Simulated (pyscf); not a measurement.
Single points on ωB97X-D3(BJ)/def2-SVP structures (PySCF, gas phase).

Q: What is the homolytic dissociation enthalpy (298 K, ωB97M-D3(BJ)/def2-TZVP) of the O–Si bond of H₃Si–CH₂–O–SiH₃, to •O–CH₂–SiH₃ + SiH₃•?

A: O–Si to •O–CH₂–SiH₃ + SiH₃•: 100.9 kcal/mol. The 7 functionals that were run give +90.4 (PBE) to +101.6 kcal/mol (M06-2X). •O–CH₂–SiH₃ may be a fragile minimum: a first optimisation, from another start, lost the drawn bonds. H₃Si–CH₂–O–SiH₃ lies 53.6 kcal/mol over its isomer H₃C–SiH₂–O–SiH₃ (electronic energy, ωB97M-D3(BJ)/def2-TZVP). •O–CH₂–SiH₃ lies 28.7 kcal/mol over its isomer H₃C–O–SiH₂• (electronic energy, ωB97M-D3(BJ)/def2-TZVP).
